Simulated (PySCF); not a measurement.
**Highest orbital energy against ionisation energy along the halogens**

Calculated with PySCF 2.14, no spin-orbit coupling. Each cell gives −ε(HOMO) / ΔSCF in eV; NIST values include spin-orbit coupling, (s) semi-empirical, (t) theoretical.

```
                                                          species              UHF              LDA              PBE             PBE0           r2SCAN  NIST (lowest levels)
                                F (def2-TZVPPD, non-relativistic)  18.496 / 15.660  10.357 / 17.947  10.294 / 17.650  12.558 / 17.443  10.779 / 17.536                17.423
                               Cl (def2-TZVPPD, non-relativistic)  13.082 / 11.771   8.209 / 13.208   8.130 / 12.980   9.602 / 12.962   8.470 / 13.022                12.968
                               Br (def2-TZVPPD, non-relativistic)  11.811 / 10.760   7.597 / 12.103   7.468 / 11.824   8.787 / 11.834   7.790 / 11.896                11.814
 I (def2-TZVPPD with the def2 core potential (28 electrons), ECP)   10.406 / 9.548   6.860 / 10.789   6.713 / 10.506   7.863 / 10.532   6.989 / 10.535                10.451
At (def2-TZVPPD with the def2 core potential (60 electrons), ECP)    9.762 / 8.975   6.520 / 10.258    6.341 / 9.949    7.415 / 9.961    6.588 / 9.920                 9.318
```

Q: How far is −ε(HOMO) from ΔSCF on average for each method, and why?

A: UHF 1.37 eV; LDA -4.95 eV; PBE -4.79 eV; PBE0 -3.30 eV; r2SCAN -4.46 eV. Hartree-Fock orbital energies lack relaxation and so exceed the ΔSCF value; semilocal functionals have convex E(N) from self-interaction, so their HOMO lies far too high; exact exchange moves hybrids part of the way back.
